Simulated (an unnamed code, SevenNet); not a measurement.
# Chalcopyrite AgAlSe₂: properties by level of theory

| level (code) | equilibrium lattice constant a (Å) | lattice parameter c (Å) | bulk modulus (GPa) |
|---|---|---|---|
| SevenNet-l3i5 | 6.055 | 11.073 | 51.4 |
| LDA (unnamed code) | ? | 10.977 | 68.4 |
| PBE (unnamed code) | 6.029 | ? | ? |

Q: Complete the blanks.

A: 
- LDA (unnamed code), equilibrium lattice constant a (Å): 5.826
- PBE (unnamed code), lattice parameter c (Å): 11.122
- PBE (unnamed code), bulk modulus (GPa): 52.7

The unnamed code's density-functional and Hartree–Fock values are scalar-relativistic unless marked +SOC, with PAW data made under PBE.

Computed values are for the static lattice.
